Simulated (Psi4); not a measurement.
Pair of molecules, SMILES F with SMILES C (the first has 2 atoms); geometry from B3LYP-D3(BJ)/def2-TZVP, rigid monomers moved along the line of their centres of mass till H2···C3 is 4.13 Å.
(charge 0, multiplicity 1):
```tsv
atom	x (Å)	y (Å)	z (Å)
F	-0.3093	-0.0240	-0.3173
H	-0.2490	-0.0113	0.6076
C	0.1119	-0.0373	4.7191
H	-0.0914	0.9791	4.3793
H	0.1893	-0.0306	5.8047
H	-0.7030	-0.7030	4.4322
H	1.0548	-0.3935	4.3031
```

The numbers are results of SAPT0/jun-cc-pV(D+d)Z run with Psi4 1.11, not measurements.

Which attractive term is largest, and how does the interaction split up?

electrostatics -0.12, exchange 0.00, induction -0.03, dispersion -0.04, total -0.18 kcal/mol; the largest attraction is electrostatics.
